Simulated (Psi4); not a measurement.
# CH3BCl (SMILES C[B]Cl): UCCSD/6-31G(d) (spherical functions, sweep point 5)

What is the vertical electron affinity of CH3BCl at UCCSD/6-31G* (spherical functions, sweep point 5)? 

Program for the calculation: Psi4 1.11.

4 further runs of the same task are left out: 4 set aside as unsound or not needed.

## 1. The structure to begin with

CH3BCl has 6 atoms, charge 0, and is taken as a doublet. As SMILES, `C[B]Cl`. The coordinates come from a PBE0-D4/def2-TZVP relaxation.

Bond lengths: C1–B2 1.544 Å, B2–Cl3 1.727 Å, C1–H4 1.099 Å, C1–H5 1.095 Å, C1–H6 1.091 Å. Angles: C1–B2–Cl3 126.1°, B2–C1–H4 106.5°, B2–C1–H5 113.2°, B2–C1–H6 113.0°, H4–C1–H5 107.2°, H4–C1–H6 106.6°, H5–C1–H6 109.9°.

## 2. A single-point energy at UCCSD/6-31G(d) (spherical functions, sweep point 5)

ch3bcl.dat

```
memory 1.6 GB

molecule {
  0 2
  C     -0.54783160     0.61453894    -0.59035044
  B      0.36906351    -2.00216483     0.31690707
  Cl     2.77374001    -2.56190171     2.45248656
  H     -2.02862099     1.21263725     0.73831600
  H      0.93390265     2.05753380    -0.54745366
  H     -1.42107405     0.55822510    -2.45739985
  units au
  symmetry c1
}

set basis 6-31G*
set reference uhf
set puream true
set scf_type pk
set num_frozen_docc 7
set d_convergence 1e-06
set e_convergence 1e-06
set maxiter 100

result = energy('ccsd')
print_variables()
```

The run is started by

```sh
$ psi4 -n 1 ch3bcl.dat ch3bcl.out
```

ch3bcl.out:

```text
[...]
  Running in c1 symmetry.
[...]
  Nuclear repulsion =   76.029351733043185
[...]
  Multiplicity = 2
[...]
  Nalpha       = 16
  Nbeta        = 15
[...]
    Number of basis functions: 52
[...]
   @UHF iter   1:  -523.70109243685204   -5.39281e-01   5.67855e-03 ADIIS/DIIS
[...]
   @UHF iter  10:  -523.76242325176543   -1.06101e-08   5.81114e-07 DIIS
[...]
   @S^2 Observed:                7.532545486E-01
[...]
    Orbital Energies [Eh]
    ---------------------
    Alpha Occupied:
       1A   -104.818323     2A    -11.215914     3A    -10.559888
       4A     -8.028434     5A     -8.025676     6A     -8.025313
       7A     -7.667781     8A     -1.122714     9A     -0.971514
      10A     -0.660279    11A     -0.587680    12A     -0.570678
      13A     -0.541981    14A     -0.484502    15A     -0.480317
      16A     -0.332229
    Alpha Virtual:
      17A      0.095061    18A      0.247402    19A      0.261093
      20A      0.301135    21A      0.328429    22A      0.403662
      23A      0.526226    24A      0.579253    25A      0.599955
[...]
  @UHF Final Energy:  -523.76242325176543
   => Energetics <=
    Nuclear Repulsion Energy =             76.0293517330431854
    One-Electron Energy =                -871.8683827729346376
    Two-Electron Energy =                 272.0766077881260685
    Total Energy =                       -523.7624232517653127
  UHF NO Occupations:
  HONO-2 :   14  A 1.9995997
  HONO-1 :   15  A 1.9992175
[...]
 Multipole Moments:
 ------------------------------------------------------------------------------------
     Multipole            Electronic (a.u.)      Nuclear  (a.u.)        Total (a.u.)
 ------------------------------------------------------------------------------------
 L = 1.  Multiply by 2.5417464519 to convert [e a0] to [Debye]
 Dipole X            :          3.1769190           -3.5303973           -0.3534784
 Dipole Y            :         -4.5573127            4.9722252            0.4149125
 Dipole Z            :          2.8301710           -3.1260542           -0.2958832
 Magnitude           :                                                    0.6201985
[...]
      * MP2 total energy                      = -524.075632789072301
[...]
      * CCSD total energy                     = -524.111136004146374
[...]
```

Run time: 4.8 s. Hardware: 1 thread of Intel Xeon 6975P-C (Granite Rapids), shared host; peak memory 0.23 GiB.

## 3. The singlet anion at the same level

input.dat

```
memory 1600 MB

molecule {
  -1 1
  C     -0.54783160     0.61453894    -0.59035044
  B      0.36906351    -2.00216483     0.31690707
  Cl     2.77374001    -2.56190171     2.45248656
  H     -2.02862099     1.21263725     0.73831600
  H      0.93390265     2.05753380    -0.54745366
  H     -1.42107405     0.55822510    -2.45739985
  units bohr
  symmetry c1
}

set {
  basis           6-31G*
  puream          true
  scf_type        pk
  num_frozen_docc 7
  d_convergence   1e-06
  e_convergence   1e-06
}

energy("ccsd")
```

The run is started by

```sh
$ psi4 -n 1 input.dat output.dat
```

output.dat:

```text
[...]
  Running in c1 symmetry.
[...]
  Nuclear repulsion =   76.029351733043185
[...]
  Multiplicity = 1
[...]
  Nalpha       = 16
  Nbeta        = 16
[...]
    Number of basis functions: 52
[...]
   @RHF iter   1:  -523.57472381270759   -4.12913e-01   7.22974e-03 ADIIS/DIIS
[...]
   @RHF iter  10:  -523.67550012046752   -4.24816e-08   5.78511e-07 DIIS
[...]
    Orbital Energies [Eh]
    ---------------------
    Doubly Occupied:
       1A   -104.579240     2A    -10.992754     3A    -10.320561
       4A     -7.788531     5A     -7.787022     6A     -7.786172
       7A     -7.321001     8A     -0.877284     9A     -0.742208
      10A     -0.401707    11A     -0.356681    12A     -0.351580
      13A     -0.287974    14A     -0.253289    15A     -0.240962
      16A      0.042069
[...]
  @RHF Final Energy:  -523.67550012046752
   => Energetics <=
    Nuclear Repulsion Energy =             76.0293517330431854
    One-Electron Energy =                -879.3199135504198694
    Two-Electron Energy =                 279.6150616969091516
    Total Energy =                       -523.6755001204675182
[...]
 Multipole Moments:
 ------------------------------------------------------------------------------------
     Multipole            Electronic (a.u.)      Nuclear  (a.u.)        Total (a.u.)
 ------------------------------------------------------------------------------------
 L = 1.  Multiply by 2.5417464519 to convert [e a0] to [Debye]
 Dipole X            :          4.3463447           -3.5303973            0.8159473
 Dipole Y            :         -3.9803633            4.9722252            0.9918619
 Dipole Z            :          3.8118131           -3.1260542            0.6857589
 Magnitude           :                                                    1.4559620
[...]
      * MP2 total energy                      = -524.010573378306617
[...]
      * CCSD total energy                     = -524.051160346317829
[...]
```

Run time: 2.9 s. Hardware: 1 thread of Intel Xeon 6975P-C (Granite Rapids), shared host; peak memory 0.23 GiB.

## 4. What came out

Level: UCCSD/6-31G* (spherical functions, sweep point 5), 7 core orbitals frozen.

```
                                                                  quantity          value
                                              doublet CH3BCl: total energy  -524.11114 Eh
doublet CH3BCl: HOMO energy (Hartree–Fock orbitals) (highest over α and β)       -9.04 eV
 doublet CH3BCl: LUMO energy (Hartree–Fock orbitals) (lowest over α and β)        2.59 eV
               doublet CH3BCl: correlation energy (7 core orbitals frozen)     -348.7 mEh
                         doublet CH3BCl: ⟨S²⟩ of the reference determinant          0.753
                                             doublet CH3BCl: T1 diagnostic          0.019
                                               singlet anion: total energy  -524.05116 Eh
                        singlet anion: HOMO energy (Hartree–Fock orbitals)        1.14 eV
                        singlet anion: LUMO energy (Hartree–Fock orbitals)       10.32 eV
      singlet anion: HOMO–LUMO gap (to an unbound level, set by the basis)        9.18 eV
                singlet anion: correlation energy (7 core orbitals frozen)     -375.7 mEh
                                              singlet anion: T1 diagnostic          0.013
                         vertical electron affinity (to the singlet anion)      -1.632 eV
```

The anion lies 1.63 eV (157 kJ/mol) above the neutral: the electron isn't bound at this level, and such a value depends on the basis. Without diffuse functions anions come out too high. The HOMO (singlet anion) lies at positive energy, 1.14 eV: the electron is unbound at this level or held by a compact basis; values depend on the basis.
